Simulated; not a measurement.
Born–Oppenheimer molecular dynamics of H8OSi2 (11 atoms, charge 0, multiplicity 1). It starts at the highest image of a converged band. Of that band: Neighbouring images differ by up to 1.6 eV, so the band resolves the path poorly. A vibrational analysis at the climbing image gives one clearly imaginary mode, 1237i cm⁻¹: a first-order saddle point.

Method: RKS PBE/6-31G*.

```yaml
ensemble: NVE (velocity Verlet)
time_step: 0.5 fs
steps_asked: 200
starting_velocities_drawn_for: 300 K
seed: 5115
```

Frames 5 fs apart, positions in Å, forces in eV/Å.

Velocities at 0 fs (Å/ps):

```
Si -1.48 0.77 0.37
O -2.99 -1.52 -0.87
H 26.39 4.72 45.54
H 5.38 15.70 -5.92
Si 1.83 0.58 0.27
H -13.27 -10.78 -6.74
H -1.32 -20.21 -13.17
H 5.49 -4.66 0.15
H 5.49 -9.60 -22.19
H 1.36 0.31 -27.51
H 8.11 11.16 25.76
```

```xyz
11
Properties=species:S:1:pos:R:3:forces:R:3 time_fs=0 energy_less_start_eV=0.000 T=300
Si 0.330 -0.097 -0.141 0.00 0.00 0.01
O -0.217 -0.225 1.728 0.00 0.00 -0.01
H -1.178 -0.411 1.855 0.00 0.00 0.00
H 1.698 0.440 -0.443 0.00 0.00 0.00
Si -1.099 1.793 -0.423 0.00 0.00 0.00
H -2.532 1.489 -0.060 0.00 0.00 0.00
H -0.692 2.984 0.400 0.00 0.00 0.00
H -1.102 2.219 -1.867 0.00 0.00 0.00
H -0.170 -1.056 -1.188 0.00 0.00 0.00
H 1.081 -1.492 0.637 0.00 0.00 0.00
H 0.429 -1.165 1.510 0.00 0.00 0.00
11
Properties=species:S:1:pos:R:3:forces:R:3 time_fs=5 energy_less_start_eV=0.076 T=235
Si 0.323 -0.095 -0.142 0.69 -0.75 -1.43
O -0.224 -0.233 1.724 -0.25 -0.52 1.05
H -1.145 -0.411 2.095 0.79 0.08 -0.51
H 1.697 0.510 -0.467 -0.40 -0.11 0.03
Si -1.092 1.793 -0.422 -0.82 -0.99 -0.35
H -2.563 1.448 -0.099 0.50 0.23 -0.05
H -0.683 2.941 0.375 0.16 0.72 0.51
H -1.073 2.197 -1.869 0.03 0.02 -0.04
H -0.134 -1.066 -1.271 0.07 0.61 0.35
H 1.082 -1.469 0.513 -0.10 0.43 0.18
H 0.434 -1.089 1.641 -0.67 0.26 0.26
11
Properties=species:S:1:pos:R:3:forces:R:3 time_fs=10 energy_less_start_eV=-0.049 T=343
Si 0.322 -0.098 -0.153 0.81 -0.17 -1.41
O -0.231 -0.244 1.734 -0.27 0.82 1.16
H -1.039 -0.406 2.245 -0.99 0.18 0.22
H 1.623 0.564 -0.492 0.20 0.23 -0.22
Si -1.090 1.787 -0.424 0.48 0.47 0.42
H -2.509 1.454 -0.144 -0.48 0.10 0.17
H -0.652 3.017 0.433 -0.34 -0.61 -0.45
H -1.037 2.180 -1.877 0.07 0.02 0.05
H -0.091 -0.956 -1.298 -0.31 0.02 -0.59
H 1.063 -1.359 0.429 0.07 0.03 0.25
H 0.346 -1.014 1.834 0.77 -1.09 0.40
11
Properties=species:S:1:pos:R:3:forces:R:3 time_fs=15 energy_less_start_eV=-0.218 T=488
Si 0.328 -0.102 -0.178 0.47 0.69 -1.89
O -0.242 -0.253 1.766 -0.63 -1.78 3.18
H -1.052 -0.337 2.387 0.59 0.67 -1.06
H 1.579 0.661 -0.563 0.09 0.05 -0.16
Si -1.086 1.784 -0.423 -0.08 -0.05 0.33
H -2.536 1.489 -0.157 -0.15 0.12 0.05
H -0.687 2.986 0.413 -0.10 -0.13 -0.11
H -0.985 2.167 -1.875 0.05 -0.01 0.05
H -0.108 -0.826 -1.433 -0.05 -0.04 -0.13
H 1.069 -1.254 0.407 0.33 -0.63 0.35
H 0.324 -1.047 2.080 -0.51 1.11 -0.61
11
Properties=species:S:1:pos:R:3:forces:R:3 time_fs=20 energy_less_start_eV=-0.403 T=647
Si 0.339 -0.102 -0.218 0.91 0.26 -1.92
O -0.261 -0.278 1.836 -0.14 0.59 0.02
H -1.047 -0.142 2.375 -0.89 0.31 0.48
H 1.553 0.764 -0.667 -0.26 -0.40 0.13
Si -1.083 1.779 -0.419 -1.07 -0.96 -0.03
H -2.594 1.552 -0.159 0.54 0.08 -0.14
H -0.741 2.943 0.382 0.30 0.78 0.57
H -0.921 2.154 -1.864 0.01 -0.02 -0.03
H -0.135 -0.707 -1.593 0.35 -0.03 0.76
H 1.129 -1.261 0.448 -0.34 0.26 -0.34
H 0.273 -0.956 2.253 0.60 -0.88 0.51
11
Properties=species:S:1:pos:R:3:forces:R:3 time_fs=25 energy_less_start_eV=-0.492 T=724
Si 0.356 -0.098 -0.273 0.54 0.47 -0.47
O -0.285 -0.301 1.916 -0.96 0.42 0.82
H -1.099 0.110 2.381 1.58 -1.00 -0.25
H 1.483 0.789 -0.748 0.31 -0.07 0.05
Si -1.087 1.769 -0.414 0.16 0.66 0.73
H -2.556 1.631 -0.189 -0.29 -0.15 -0.04
H -0.741 3.022 0.442 -0.01 -0.62 -0.38
H -0.856 2.135 -1.856 -0.05 0.00 0.04
H -0.094 -0.607 -1.608 -0.01 -0.56 -0.15
H 1.123 -1.228 0.426 -0.33 0.19 -0.30
H 0.254 -0.939 2.470 -0.94 0.68 -0.06
11
Properties=species:S:1:pos:R:3:forces:R:3 time_fs=30 energy_less_start_eV=-0.676 T=882
Si 0.378 -0.090 -0.334 -0.23 1.14 -0.91
O -0.316 -0.320 2.001 1.09 -1.07 -0.41
H -0.966 0.223 2.408 -1.47 1.24 0.95
H 1.480 0.796 -0.817 0.49 0.12 0.00
Si -1.090 1.762 -0.405 0.23 0.40 0.35
H -2.569 1.677 -0.230 -0.26 -0.24 0.00
H -0.734 2.992 0.438 0.08 -0.39 -0.16
H -0.803 2.117 -1.841 -0.10 0.05 0.06
H -0.052 -0.630 -1.649 -0.17 -0.46 -0.39
H 1.054 -1.171 0.351 0.26 -0.71 0.48
H 0.091 -0.836 2.725 0.08 -0.07 0.02
11
Properties=species:S:1:pos:R:3:forces:R:3 time_fs=35 energy_less_start_eV=-0.709 T=911
Si 0.399 -0.075 -0.403 0.49 -0.25 -1.46
O -0.346 -0.341 2.091 -1.48 1.70 2.35
H -0.923 0.414 2.508 0.97 -1.29 -1.25
H 1.572 0.815 -0.877 -0.22 -0.37 0.25
Si -1.093 1.758 -0.392 -0.75 -0.90 -0.55
H -2.627 1.667 -0.271 0.59 -0.18 0.02
H -0.700 2.895 0.416 0.36 0.75 0.70
H -0.772 2.110 -1.816 -0.12 0.13 -0.06
H -0.039 -0.747 -1.751 0.16 0.33 0.68
H 1.017 -1.230 0.357 -0.26 0.37 -0.03
H -0.066 -0.743 2.956 0.27 -0.27 -0.64
11
Properties=species:S:1:pos:R:3:forces:R:3 time_fs=40 energy_less_start_eV=-0.949 T=1116
Si 0.424 -0.060 -0.483 0.38 -0.71 -0.21
O -0.390 -0.348 2.207 0.54 -1.38 0.18
H -0.787 0.481 2.423 -0.78 1.59 0.40
H 1.631 0.761 -0.888 -0.01 -0.10 0.05
Si -1.099 1.749 -0.383 0.81 0.25 0.02
H -2.579 1.613 -0.303 -0.19 -0.14 0.19
H -0.607 2.909 0.510 -0.30 -0.51 -0.25
H -0.771 2.135 -1.801 -0.15 0.21 0.01
H 0.001 -0.803 -1.731 -0.06 0.22 -0.09
H 0.934 -1.225 0.366 -0.26 0.63 -0.14
H -0.165 -0.717 3.088 0.04 -0.06 -0.17
11
Properties=species:S:1:pos:R:3:forces:R:3 time_fs=45 energy_less_start_eV=-0.989 T=1151
Si 0.451 -0.050 -0.565 -0.43 0.39 0.08
O -0.435 -0.358 2.327 -0.64 1.47 -0.84
H -0.701 0.626 2.372 0.60 -1.84 0.63
H 1.693 0.687 -0.889 0.38 0.24 -0.18
Si -1.100 1.741 -0.375 1.15 0.09 -0.29
H -2.563 1.526 -0.292 -0.29 -0.09 0.25
H -0.573 2.837 0.569 -0.40 -0.40 -0.22
H -0.806 2.211 -1.783 -0.19 0.23 0.14
H 0.025 -0.818 -1.739 -0.22 -0.16 -0.82
H 0.797 -1.103 0.368 0.14 -0.41 0.70
H -0.242 -0.708 3.209 -0.09 0.47 0.56
11
Properties=species:S:1:pos:R:3:forces:R:3 time_fs=50 energy_less_start_eV=-1.209 T=1339
Si 0.476 -0.039 -0.647 -0.10 -0.51 -0.14
O -0.485 -0.361 2.440 0.04 -1.11 0.84
H -0.530 0.596 2.446 0.01 1.00 0.07
H 1.815 0.651 -0.924 -0.40 -0.19 -0.03
Si -1.093 1.732 -0.369 -0.27 -1.08 -1.22
H -2.591 1.420 -0.227 0.65 0.06 0.10
H -0.618 2.695 0.603 0.15 0.68 0.82
H -0.887 2.341 -1.735 -0.20 0.21 0.11
H 0.015 -0.843 -1.890 0.31 0.44 0.47
H 0.679 -1.028 0.485 -0.04 0.31 -0.39
H -0.347 -0.591 3.396 -0.14 0.17 -0.63
11
Properties=species:S:1:pos:R:3:forces:R:3 time_fs=55 energy_less_start_eV=-1.317 T=1432
Si 0.499 -0.031 -0.730 -0.25 -0.07 0.63
O -0.535 -0.368 2.560 0.26 1.88 0.23
H -0.374 0.630 2.542 -0.19 -1.19 -0.55
H 1.864 0.582 -0.971 -0.22 -0.07 -0.02
Si -1.085 1.717 -0.372 0.74 0.35 -0.11
H -2.503 1.322 -0.136 -0.09 -0.14 0.03
H -0.653 2.656 0.771 -0.16 -0.37 -0.36
H -1.014 2.518 -1.657 -0.16 0.04 0.23
H 0.063 -0.787 -1.966 0.14 0.00 0.19
H 0.558 -0.903 0.532 0.05 0.21 -0.72
H -0.473 -0.459 3.526 -0.11 -0.64 0.45
```

Of the whole run (100 fs, mean temperature of the second half 1310 K): The conserved energy stayed within 0.2 meV per atom of its start (net change 0.069 meV per atom), so the integration is sound. The kinetic energy rose, since the run started high on the potential surface and went downhill. It ends in pieces (H2O + H6Si2), so much of that is their flight and rotation, not heat. A run of 0.1 ps of so small a system gives no equilibrium averages. The orbitals stay closed-shell, which can raise the energy where a bond breaks towards radicals; this wasn't checked here.

The run took 5.7 min on 1 thread of Arm Neoverse V2, on a shared host, peak memory 0.11 GiB.
